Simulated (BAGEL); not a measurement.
# RI-MP2/def2-TZVP (density fitting with qzvpp-jkfit) run of CH5O+ (SMILES C[OH2+])

What is the energy change on altering one bond length of CH5O+ at RI-MP2/def2-TZVP (density fitting with qzvpp-jkfit)? 

Program for the calculation: BAGEL 1.2.2.

6 further runs of the same task are left out: 4 that didn't finish, 2 set aside as unsound or not needed.

### 1 Starting point

The species is CH5O+ (7 atoms), meant as a singlet with charge +1. SMILES: `C[OH2+]`. The coordinates come from a PBE0-D4/def2-TZVP relaxation.

Bond lengths: C1–O2 1.498 Å, C1–H3 1.086 Å, C1–H4 1.086 Å, C1–H5 1.087 Å, O2–H6 0.974 Å, O2–H7 0.974 Å. Angles: C1–O2–H6 114.4°, C1–O2–H7 114.4°, O2–C1–H3 104.9°, O2–C1–H4 104.9°, O2–C1–H5 108.6°, H6–O2–H7 110.3°, H3–C1–H4 111.4°, H3–C1–H5 113.1°, H4–C1–H5 113.1°.

### 2 The energy at RI-MP2/def2-TZVP (density fitting with qzvpp-jkfit)

input.json

```json
{ "bagel": [

{
  "title": "molecule",
  "basis": "def2-tzvp.json",
  "df_basis": "qzvpp-jkfit",
  "angstrom": true,
  "geometry": [
    { "atom": "C", "xyz": [   -0.310200,   -0.443600,   -0.333100 ] },
    { "atom": "O", "xyz": [    0.309300,    0.508700,    0.643200 ] },
    { "atom": "H", "xyz": [   -0.013400,   -1.429700,    0.011600 ] },
    { "atom": "H", "xyz": [   -1.380700,   -0.292600,   -0.230000 ] },
    { "atom": "H", "xyz": [    0.059900,   -0.210100,   -1.328200 ] },
    { "atom": "H", "xyz": [    0.058900,    1.440400,    0.510200 ] },
    { "atom": "H", "xyz": [    1.276200,    0.426900,    0.726300 ] }
  ]
},
{ "title": "hf", "charge": 1 },
{ "title": "mp2", "charge": 1, "ncore": 2 }

]}
```

The basis set def2-TZVP is read from a file made from the Basis Set Exchange's data (not shown).

Command:

```sh
BAGEL_NUM_THREADS=1 BAGEL input.json > input.out
```

The program printed:

```text
* using 1 threads per process

  ===============================================================
  ===============================================================

  *** Geometry ***

  { "atom" : "C", "xyz" : [     -0.586193,     -0.838283,     -0.629468 ] },
  { "atom" : "O", "xyz" : [      0.584492,      0.961304,      1.215472 ] },
  { "atom" : "H", "xyz" : [     -0.025322,     -2.701741,      0.021921 ] },
  { "atom" : "H", "xyz" : [     -2.609145,     -0.552934,     -0.434637 ] },
  { "atom" : "H", "xyz" : [      0.113195,     -0.397031,     -2.509934 ] },
  { "atom" : "H", "xyz" : [      0.111305,      2.721962,      0.964138 ] },
  { "atom" : "H", "xyz" : [      2.411668,      0.806724,      1.372508 ] },

  Number of auxiliary basis functions:      242

  Since a DF basis is specified, we compute 2- and 3-index integrals:
    o Being stored without compression. Storage requirement is 0.016 GB

  Number of basis functions:       92
  Number of electrons      :       19

    * METHOD: MOLECULE                             0.08

  *** RHF ***

  === Nuclear Repulsion ===
    46.0000437565

      * DIIS with orbital gradients will be used.

  === RHF iteration (def2-tzvp.json) ===
      0       -115.28325380          0.02132240           0.01
      1       -115.37151939          0.01105134           0.01
      2       -115.39673051          0.00222263           0.01
      3       -115.39808441          0.00035883           0.01
      4       -115.39812464          0.00010538           0.01
      5       -115.39812876          0.00002012           0.01
      6       -115.39812899          0.00000495           0.01
      7       -115.39812900          0.00000133           0.01
      8       -115.39812900          0.00000041           0.01
      9       -115.39812900          0.00000017           0.01
     10       -115.39812900          0.00000005           0.01
     11       -115.39812900          0.00000001           0.01
     12       -115.39812900          0.00000000           0.01
    * SCF iteration converged.

    * Permanent dipole moment:
           (   -0.487114,    -0.569184,     0.074254) a.u.

    * METHOD: HF                                   0.25

  *** RHF ***

  === Nuclear Repulsion ===
    46.0000437565

      * DIIS with orbital gradients will be used.

  === RHF iteration (def2-tzvp.json) ===
      0       -115.39812900          0.00000000           0.01
    * SCF iteration converged.

    * Permanent dipole moment:
           (   -0.487114,    -0.569184,     0.074254) a.u.

  === DF-MP2 calculation ===

    * freezing 2 orbitals
    * 3-index integral transformation done
    * assembly done

      MP2 correlation energy:   -0.4052625486      0.01

      MP2 total energy:       -115.8033915520

    * METHOD: MP2                                  0.05

  ===============================================================
```

Wall time 0.5 s (1 thread of Arm Neoverse V1, shared host).

### 3 The distorted shape at the same level

mp2.json

```json
{ "bagel" : [

{
  "title" : "molecule",
  "basis" : "def2-tzvp.json",
  "df_basis" : "qzvpp-jkfit",
  "angstrom" : true,
  "geometry" : [
    { "atom" : "C", "xyz" : [      -0.793691,      -0.402697,      -0.374654 ] },
    { "atom" : "O", "xyz" : [      -0.174191,       0.549603,       0.601646 ] },
    { "atom" : "H", "xyz" : [      -0.496891,      -1.388797,      -0.029954 ] },
    { "atom" : "H", "xyz" : [      -1.864191,      -0.251697,      -0.271554 ] },
    { "atom" : "H", "xyz" : [      -0.423591,      -0.169197,      -1.369754 ] },
    { "atom" : "H", "xyz" : [      -0.424591,       1.481303,       0.468646 ] },
    { "atom" : "H", "xyz" : [       1.276200,       0.426900,       0.726300 ] }
  ]
},

{
  "title" : "hf",
  "charge" : 1
},

{
  "title" : "mp2",
  "charge" : 1,
  "ncore" : 2
}

]}
```

The basis set def2-TZVP is read from a file made from the Basis Set Exchange's data (not shown).

Command:

```sh
BAGEL_NUM_THREADS=1 BAGEL mp2.json > mp2.out
```

The program printed:

```text
* using 1 threads per process

  ===============================================================
  ===============================================================

  *** Geometry ***

  { "atom" : "C", "xyz" : [     -1.499859,     -0.760987,     -0.707993 ] },
  { "atom" : "O", "xyz" : [     -0.329173,      1.038599,      1.136946 ] },
  { "atom" : "H", "xyz" : [     -0.938988,     -2.624446,     -0.056605 ] },
  { "atom" : "H", "xyz" : [     -3.522810,     -0.475638,     -0.513163 ] },
  { "atom" : "H", "xyz" : [     -0.800471,     -0.319736,     -2.588460 ] },
  { "atom" : "H", "xyz" : [     -0.802361,      2.799257,      0.885613 ] },
  { "atom" : "H", "xyz" : [      2.411668,      0.806724,      1.372508 ] },

  Number of auxiliary basis functions:      242

  Since a DF basis is specified, we compute 2- and 3-index integrals:
    o Being stored without compression. Storage requirement is 0.016 GB

  Number of basis functions:       92
  Number of electrons      :       19

    * METHOD: MOLECULE                             0.08

  *** RHF ***

  === Nuclear Repulsion ===
    44.1744172545

      * DIIS with orbital gradients will be used.

  === RHF iteration (def2-tzvp.json) ===
      0       -115.16131214          0.02224625           0.01
      1       -115.24926992          0.01480449           0.01
      2       -115.29765532          0.00239131           0.01
      3       -115.29971840          0.00056872           0.01
      4       -115.29985667          0.00017632           0.01
      5       -115.29987687          0.00004715           0.01
      6       -115.29987873          0.00001034           0.01
      7       -115.29987881          0.00000294           0.01
      8       -115.29987881          0.00000104           0.01
      9       -115.29987881          0.00000061           0.01
     10       -115.29987881          0.00000023           0.01
     11       -115.29987881          0.00000007           0.01
     12       -115.29987881          0.00000003           0.01
     13       -115.29987881          0.00000001           0.01
    * SCF iteration converged.

    * Permanent dipole moment:
           (   -1.067213,    -0.549128,    -0.031734) a.u.

    * METHOD: HF                                   0.26

  *** RHF ***

  === Nuclear Repulsion ===
    44.1744172545

      * DIIS with orbital gradients will be used.

  === RHF iteration (def2-tzvp.json) ===
      0       -115.29987881          0.00000000           0.01
    * SCF iteration converged.

    * Permanent dipole moment:
           (   -1.067213,    -0.549128,    -0.031733) a.u.

  === DF-MP2 calculation ===

    * freezing 2 orbitals
    * 3-index integral transformation done
    * assembly done

      MP2 correlation energy:   -0.4235442118      0.01

      MP2 total energy:       -115.7234230250

    * METHOD: MP2                                  0.05

  ===============================================================
```

Wall time 0.52 s (1 thread of Arm Neoverse V1, shared host).

### 4 Summary of results

At RI-MP2/def2-TZVP (density fitting with qzvpp-jkfit), 2 core orbitals frozen:

| quantity | value |
| --- | --- |
| first shape: total energy | -115.80339 Eh |
| first shape: correlation energy (2 core orbitals frozen) | -405.3 mEh |
| distorted shape: total energy | -115.72342 Eh |
| distorted shape: correlation energy (2 core orbitals frozen) | -423.5 mEh |
| energy change with the O2–H7 bond stretched from 0.974 to 1.461 Å | 2.176 eV |

What this shows: With the O2–H7 bond stretched from 0.974 to 1.461 Å the energy rises by 2.18 eV (50 kcal/mol). The first shape isn't relaxed at this level, so the change isn't measured from a minimum.
